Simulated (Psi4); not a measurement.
**P2H4: a first try and a second**

Aim: a single-point energy of P2H4 at QCISD(T)/cc-pVDZ.

The results are computed with Psi4 1.11.

4 further runs of the same task are left out: 2 that didn't finish, 2 set aside as unsound or not needed.

**1. The system as given**

P2H4 has 6 atoms, charge 0, and is taken as a singlet. Geometry: relaxed at GFN2-xTB.

Bond lengths: P1–P2 2.153 Å, P1–H3 1.396 Å, P1–H4 1.395 Å, P2–H5 1.396 Å, P2–H6 1.397 Å. Angles: P1–P2–H5 94.0°, P1–P2–H6 93.9°, P2–P1–H3 93.7°, P2–P1–H4 93.8°, H5–P2–H6 92.1°, H3–P1–H4 92.1°.

**2. The input as first written**

h4p2.xyz reads:

```xyz
6
H4P2
P     -0.283120    -0.174900    -1.025310
P      0.283570     0.173040     1.022920
H     -1.638040     0.064280    -0.786220
H     -0.441740    -1.549570    -0.845880
H      1.639250    -0.062150     0.789640
H      0.440080     1.549300     0.844850
```

calc.py reads:

```python
import psi4

psi4.set_memory(100000000)
psi4.set_num_threads(1)
psi4.set_output_file('psi4.out', False)

with open('h4p2.xyz') as f:
    atoms = ''.join(f.readlines()[2:])
m = psi4.geometry('0 1\n' + atoms + '')

psi4.set_options(dict(basis='cc-pVDZ', freeze_core=True, scf_type='pk'))

E = psi4.energy("qcisd(t)", molecule=m)
print('E =', round(E, 9))
```

On the command line:

```console
$ python calc.py
```

stdout:

```text
psi4.driver.p4util.exceptions.ValidationError: set_memory(): Requested 95.4 MiB (1e+02 MB); minimum 250 MiB (263 MB). Please, sir, I want some more.
```

Wall time 0.82 s (1 thread of Intel Xeon at 2.60GHz (Ice Lake), shared host); peak memory 0.13 GiB.

**3. What went wrong**

The input was rejected.

The log says `psi4.driver.p4util.exceptions.ValidationError: set_memory(): Requested 95.4 MiB`. The fault: too little memory is allowed.

**4. The mended input**

h4p2.xyz is that of step 2.

calc.py reads:

```python
import psi4

psi4.set_memory(1600000000)
psi4.set_num_threads(1)
psi4.set_output_file('psi4.out', False)

with open('h4p2.xyz') as f:
    atoms = ''.join(f.readlines()[2:])
molecule = psi4.geometry('0 1\n' + atoms + '')

psi4.set_options({
    'basis': 'cc-pVDZ',
    'freeze_core': True,
    'scf_type': 'pk',
})

result = psi4.energy('qcisd(t)')
print(f'total energy {result:.8f} hartree = {result * 27.211386:.5f} eV')
```

On the command line:

```console
$ python calc.py
```

psi4.out:

```text
[...]
  Running in c1 symmetry.
[...]
  Nuclear repulsion =   91.209731348264143
[...]
  Multiplicity = 1
[...]
  Nalpha       = 17
  Nbeta        = 17
[...]
    Number of basis functions: 56
[...]
   @RHF iter   1:  -683.75064860310545   -2.59363e-01   3.17397e-03 DIIS/ADIIS
[...]
   @RHF iter  10:  -683.78932819150725   -2.72848e-12   3.19095e-09 DIIS
[...]
    Orbital Energies [Eh]
    ---------------------
    Doubly Occupied:
       1A    -79.947229     2A    -79.947168     3A     -7.492517
       4A     -7.492338     5A     -5.386138     6A     -5.385982
       7A     -5.385895     8A     -5.385724     9A     -5.384357
      10A     -5.384214    11A     -0.923225    12A     -0.782441
      13A     -0.560783    14A     -0.498294    15A     -0.464402
      16A     -0.452078    17A     -0.336939
[...]
  @RHF Final Energy:  -683.78932819150725
   => Energetics <=
    Nuclear Repulsion Energy =             91.2097313482641425
    One-Electron Energy =               -1127.5786679654740965
    Two-Electron Energy =                 352.5796084257027587
    Total Energy =                       -683.7893281915072521
[...]
 Multipole Moments:
 ------------------------------------------------------------------------------------
     Multipole            Electronic (a.u.)      Nuclear  (a.u.)        Total (a.u.)
 ------------------------------------------------------------------------------------
 L = 1.  Multiply by 2.5417464519 to convert [e a0] to [Debye]
 Dipole X            :          0.0017255           -0.0012262            0.0004993
 Dipole Y            :         -0.0058217            0.0050683           -0.0007534
 Dipole Z            :         -0.0072655            0.0065125           -0.0007530
 Magnitude           :                                                    0.0011764
[...]
      * MP2 total energy:                   -684.040281093501
[...]
      * MP3 total energy:                   -684.078501751998
[...]
      * QCISD total energy:                 -684.084748122553
[...]
```

On the terminal:

```text
total energy -684.09298099 hartree = -18615.11817 eV
```

Wall time 7.2 s (1 thread of Intel Xeon at 2.60GHz (Ice Lake), shared host); peak memory 0.29 GiB.

**5. Summary of results**

Level: QCISD(T)/cc-pVDZ.

| quantity | value |
| --- | --- |
| total energy | -684.09298 Eh |
| HOMO energy (Hartree–Fock orbitals) | -9.17 eV |
| LUMO energy (Hartree–Fock orbitals) | 4.03 eV |
| HOMO–LUMO gap (Hartree–Fock orbitals) | 13.20 eV |
| correlation energy (10 core orbitals frozen) | -303.7 mEh |
| T1 diagnostic | 0.012 |
